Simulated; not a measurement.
# Structure relaxation of NaPd3

Method: DFT PBE, scalar-relativistic, plane waves, PAW.

The start puts NaPd3 on the anti-Li3N structure type (P6/mmm, No. 191), with Na in place of N, Pd in place of Li, at a guessed volume.

The final relaxation ran on this input, with the default PAW datasets:

```yaml
crystal:
  lattice:
    - [4.6372013878, 0.0, 0.0]
    - [-2.3186006939, 4.0159342043, 0.0]
    - [0.0, 0.0, 4.9613814782]
  atoms:
    - { symbol: Na, position: [0.0, 0.0, 0.0] }
    - { symbol: Pd, position: [0.0, 0.0, 0.5] }
    - { symbol: Pd, position: [0.3333333333, 0.6666666667, 0.0] }
    - { symbol: Pd, position: [0.6666666667, 0.3333333333, 0.0] }
basis:
  ecutwfc: 420
kpoints:
  mp_grid: { grid: [12, 12, 10] }
hamiltonian:
  xc: pbe
scf:
  occupations: { method: gaussian, width: 0.1 }
output:
  forces: true
  stress: true
  eigenvalues: true
relax:
  adjacent_minimum: "off"
  f_tol: 0.01
  max_steps: 80
  cell: { stress_tol: 0.05 }
```

Launched as:

```bash
dft run input.yaml --threads 1 --pin off --max-ram 2560MiB --backend cpu --events-out ev --progress --plain --runs-dir out
```

Time: 55 s on 1 thread of Intel(R) Xeon(R) Processor @ 2.70GHz (shared host), peak memory 0.57 GiB.

The program printed at the end:

```
SCF converged after 7 iterations
Free energy (F): -22400.991256 eV
Harris-Foulkes:  -22400.991256 eV  (|F-HF|=7.28e-12)
Internal energy: -22400.965868 eV  (E = F + TS)
E sigma→0 (E₀):  -22400.978562 eV
Entropy (-TS):   -0.025388 eV (-6.347 meV/atom)
Fermi energy:    8.255704 eV
--- Per-component energies (eV) ---
  E_band       = -1130.224050
  E_kinetic    = 1667.952661
  E_local      = -9705.690298  (includes V_loc(G=0)·N_el)
  E_nonlocal   = 775.316752
  E_hartree    = 3923.483417
  E_xc         = -539.911942
  E_vxc        = -677.558901  (∫ρ·V_xc dr)
  E_paw        = -11519.962970  (= ΣΔE_a)
  E_vpaw       = -1037.211812  (= ΣTr[D̂ρ^β])
  E_aug_tail   = 0.000545  (compensation charges beyond the density's cutoff)
  E_ewald      = -7002.154035
  E_smearing   = -0.025388  (= −TS)
  E_closure    = 0.000000  (closes the sum)
  Σ components = -22400.991256   (vs F -22400.991256, Δ=0.00e0)
--- Forces (eV/Å), atoms counted from 1 ---
  atom   1  Na     0.00000000     0.00000000     0.00000000
  atom   2  Pd     0.00000000     0.00000000     0.00000000
  atom   3  Pd     0.00000000     0.00000000     0.00000000
  atom   4  Pd     0.00000000     0.00000000     0.00000000
  max |Σ_I F_I| component: 2.63e-31 eV/Å
--- Stress (GPa, compression-positive) ---
        0.017379       0.000000       0.000000
        0.000000       0.017379       0.000000
        0.000000       0.000000      -0.016491
  P = ⅓ Tr σ = 0.0061 GPa (0.061 kbar)
--- Relaxed structure (1 steps of the walk, 1 accepted, 1 SCFs on fresh bases) ---
  F+E_penalty+E_count = -22400.99125559 eV   max|allowed force component| = 7.401e-17 eV/Å   (the final SCF, on the basis selected at the relaxed cell)
  cell:  # Å, volume = 92.3943 Å³
    - [4.637201, 0.0, 0.0]
    - [-2.318601, 4.015934, 0.0]
    - [0.0, 0.0, 4.961381]
  atoms:
    - { symbol: Na, position: [0.0, 0.0, 0.0] }
    - { symbol: Pd, position: [0.0, 0.0, 0.5] }
    - { symbol: Pd, position: [0.333333, 0.666667, 0.0] }
    - { symbol: Pd, position: [0.666667, 0.333333, 0.0] }
```

Total energies depend on the potentials used, so only differences within one code and one set of settings carry meaning.

The result has space group P6/mmm (No. 191). Na is coordinated by 2 Pd at 2.48 Å and 6 Pd at 2.68 Å; around Pd on Wyckoff site b (1 atom of the primitive cell) lie 2 Na at 2.48 Å; around Pd on Wyckoff site c (2 atoms of the primitive cell) lie 3 Na at 2.68 Å and 3 Pd at 2.68 Å.

Against the elements it lies at 1.00 eV/atom. The zero of energy is the elements' standard structures at the same level; no fitted shifts are applied.

The k mesh leaves about 4 meV/atom of noise in metals.

Symmetry constrained the relaxation, so the result can be a saddle point.